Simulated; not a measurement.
Program: an electronic-structure code.

input.yaml

```yaml
crystal:
  periodic: [false, false, false]
  atoms:
    - { symbol: Mg, position_ang: [-1.83552, -0.20116, -0.86575] }
    - { symbol: O, position_ang: [-0.25678, 0.06652, -0.10111] }
    - { symbol: Al, position_ang: [1.20497, 0.32225, 0.61857] }
    - { symbol: H, position_ang: [-2.90752, -1.09323, -1.57971] }
    - { symbol: H, position_ang: [2.43667, 0.73746, -0.22456] }
    - { symbol: H, position_ang: [1.35818, 0.16817, 2.15257] }
basis:
  gaussian: { orbitals: def2-SVP }
hamiltonian:
  xc: revpbe
neb:
  order_check: false
  images: 0
  f_tol: 0.03
  max_iterations: 8
  final_atoms:
    - { symbol: Mg, position_ang: [-1.83552, -0.20116, -0.86575] }
    - { symbol: O, position_ang: [-0.25678, 0.06652, -0.10111] }
    - { symbol: Al, position_ang: [1.20497, 0.32225, 0.61857] }
    - { symbol: H, position_ang: [-0.22886, -0.53942, -0.88351] }
    - { symbol: H, position_ang: [2.43667, 0.73746, -0.22456] }
    - { symbol: H, position_ang: [1.35818, 0.16817, 2.15257] }
  initial_path:
    images:
      - { positions_ang: [[-1.83552, -0.20116, -0.86575], [-0.25678, 0.06652, -0.10111], [1.20497, 0.32225, 0.61857], [-2.90752, -1.09323, -1.57971], [2.43667, 0.73746, -0.22456], [1.35818, 0.16817, 2.15257]] }
      - { positions_ang: [[-1.980221, -0.15250727, -0.85751693], [-0.38112311, 0.06847835, -0.12577668], [1.09995018, 0.28098877, 0.56340269], [-2.34247498, -0.97910318, -1.368796], [2.3247684, 0.65633011, -0.30533567], [1.27910052, 0.12582322, 2.09403259]] }
      - { positions_ang: [[-2.124922, -0.10385453, -0.84928386], [-0.50546622, 0.07043669, -0.15044337], [0.99493036, 0.23972754, 0.50823538], [-1.77742996, -0.86497636, -1.157882], [2.21286679, 0.57520021, -0.38611133], [1.20002103, 0.08347644, 2.03549518]] }
      - { positions_ang: [[-2.269623, -0.0552018, -0.84105079], [-0.62980933, 0.07239504, -0.17511005], [0.88991054, 0.19846632, 0.45306808], [-1.21238494, -0.75084954, -0.946968], [2.10096519, 0.49407032, -0.466887], [1.12094155, 0.04112966, 1.97695777]] }
      - { positions_ang: [[-2.124922, -0.10385453, -0.84928386], [-0.50546622, 0.07043669, -0.15044337], [0.99493036, 0.23972754, 0.50823538], [-0.88454329, -0.68037303, -0.92581534], [2.21286679, 0.57520021, -0.38611133], [1.20002103, 0.08347644, 2.03549518]] }
      - { positions_ang: [[-1.980221, -0.15250727, -0.85751693], [-0.38112311, 0.06847835, -0.12577668], [1.09995018, 0.28098877, 0.56340269], [-0.55670165, -0.60989651, -0.90466267], [2.3247684, 0.65633011, -0.30533567], [1.27910052, 0.12582322, 2.09403259]] }
      - { positions_ang: [[-1.83552, -0.20116, -0.86575], [-0.25678, 0.06652, -0.10111], [1.20497, 0.32225, 0.61857], [-0.22886, -0.53942, -0.88351], [2.43667, 0.73746, -0.22456], [1.35818, 0.16817, 2.15257]] }
```

Run as:

```bash
$ dft run input.yaml --threads 1 --pin off --max-ram 2048MiB --backend cpu --events-out ev --progress --plain --runs-dir out
```

Q: What does the program answer?

A: The input was rejected before any iteration.

```
Error: 2 input errors — fix all and re-run
  1. invalid value for `neb.images`: must be ≥ 1; got 0
  2. invalid value for `neb.initial_path`: its number of entries is 7 where neb.images is 0 — a listed band holds both endpoints and every movable image in path order, neb.images + 2 = 2 entries, and is never re-spaced: set neb.images to 5, or list 2 entries
```

Time and hardware: the revPBE/def2-SVP path search behind this (6 atoms in its input) lasted 0.02 s of wall time on one thread of Arm Neoverse V2. The host was shared, so the time is rough. The program was a development build.
